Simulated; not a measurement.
# BH5OSi: rigid scan of one bond length

How does the energy of BH5OSi change as one bond is stretched? Aim: a rigid scan of one bond length, for BH5OSi, run from a script. SMILES: BO[SiH3].

Program: an electronic-structure code through its Python package. Level of theory: B3LYP+D4/def2-SVP. These are calculated values, not measurements.

## (1) The system

Bond lengths: B1–O2 1.415 Å, O2–Si3 1.698 Å, B1–H4 1.186 Å, B1–H5 1.179 Å, Si3–H6 1.466 Å, Si3–H7 1.527 Å, Si3–H8 1.466 Å. Angles: B1–O2–Si3 104.6°, O2–B1–H4 121.3°, O2–B1–H5 124.6°, H4–B1–H5 113.9°, O2–Si3–H6 112.0°, O2–Si3–H7 110.3°, O2–Si3–H8 110.2°, H6–Si3–H7 108.9°, H6–Si3–H8 110.4°, H7–Si3–H8 104.7°.

The script reads bh5osi.xyz:

```xyz
8

B    -0.36600    0.73320   -1.14150
O    -0.30280   -0.64530   -0.82900
Si    0.24130   -0.69560    0.77880
H    -1.36120    1.35680   -0.97730
H     0.49430    1.33930   -1.67300
H    -0.68610   -0.02420    1.69360
H     1.61430   -0.03730    0.89500
H     0.45840   -2.08410    1.19750
```

## (2) The script

The input, bh5osi_scan.py:

```python
'''Potential curve of BH5OSi along one bond.'''

import dft as az
import matplotlib.pyplot as plt
import numpy as np

bh5osi = az.Crystal.molecule_from_extxyz('bh5osi.xyz')

symbols = [site.symbol for site in bh5osi.cartesian_sites]
start = np.array([site.position_ang for site in bh5osi.cartesian_sites])
axis = (start[4] - start[0]) / np.linalg.norm(start[4] - start[0])
moving = [4]
lengths, energies = [1.037, 1.085, 1.132, 1.179, 1.226, 1.273, 1.32, 1.391], []
for length in lengths:
    xyz = start.copy()
    xyz[moving] += (length - np.linalg.norm(start[4] - start[0])) * axis
    point = az.Crystal.molecule()
    for symbol, place in zip(symbols, xyz):
        point = point.atom(symbol, place.tolist())
    calculation = point.calculation().basis(gaussian='def2-SVP').functional('b3lyp', dispersion='d4')
    data = calculation.run().report
    energies.append(data['free_energy_ev'])
    print(f'r = {length:6.3f} A  E = {energies[-1]:.5f} eV  <S^2> = {abs(data["mean_field"]["state"]["spin_squared"]):.3f}')

# quartic fit about the minimum
fit = np.polynomial.Polynomial.fit(lengths, np.array(energies) - min(energies), 4).convert()
roots = [r.real for r in fit.deriv().roots() if abs(r.imag) < 1e-9 and fit.deriv(2)(r.real) > 0]
r_e = min(roots, key=lambda r: abs(r - lengths[int(np.argmin(energies))]))
print(f'minimum of the fit at {r_e:.4f} A, force constant {fit.deriv(2)(r_e):.2f} eV/A^2')
plt.figure(figsize=(4.5, 3))
plt.plot(lengths, np.array(energies) - min(energies), 'o-')
plt.xlabel('bond length (A)')
plt.ylabel('E - E(min) (eV)')
plt.tight_layout()
plt.savefig('scan.png', dpi=100)
```

## (3) Launch

On the command line:

```sh
python bh5osi_scan.py
```

Standard output:

```text
r =  1.037 A  E = -10679.08389 eV  <S^2> = 0.000
r =  1.085 A  E = -10679.32533 eV  <S^2> = 0.000
r =  1.132 A  E = -10679.46824 eV  <S^2> = 0.000
r =  1.179 A  E = -10679.53727 eV  <S^2> = 0.000
r =  1.226 A  E = -10679.54734 eV  <S^2> = 0.000
r =  1.273 A  E = -10679.51060 eV  <S^2> = 0.000
r =  1.320 A  E = -10679.43704 eV  <S^2> = 0.000
r =  1.391 A  E = -10679.27439 eV  <S^2> = 0.000
minimum of the fit at 1.2110 A, force constant 22.71 eV/A^2
```

It took 9.6 s on 1 thread of Arm Neoverse V2, shared host; peak memory 0.23 GiB.

## (4) The runs side by side

From the records of these 8 runs:

```tsv
run	distance (Å)	energy from run 5 (eV)	SCF cycles	CPU time (s)
1	1.04	0.4634	14	1.1
2	1.08	0.2220	12	1
3	1.13	0.0791	12	1
4	1.18	0.0101	12	1
5	1.23	0.0000	12	1
6	1.27	0.0367	12	1
7	1.32	0.1103	12	1
8	1.39	0.2729	12	1
```

## (5) Summary of results

| quantity | value |
| --- | --- |
| bond length at the fit's minimum | 1.2110 Å |
| runs compared | 8 |
| range of energy | 0.463 eV |
| lowest point, distance (Å) | 1.23 |

In words: The curve has its lowest point inside the range, at 1.23. The ends stand 0.463 and 0.273 eV above it. The distance scanned is the script's pair 0, 4. Reading the output:
- The rest of the molecule is held rigid at a force-field or estimated start geometry, and the basis set is modest; single-reference methods fail as a bond breaks.
- b3lyp holds the VWN-RPA fit, as in Gaussian; the form of ORCA and Turbomole is b3lyp5.
- The orbitals are restricted, so S² is zero by construction.
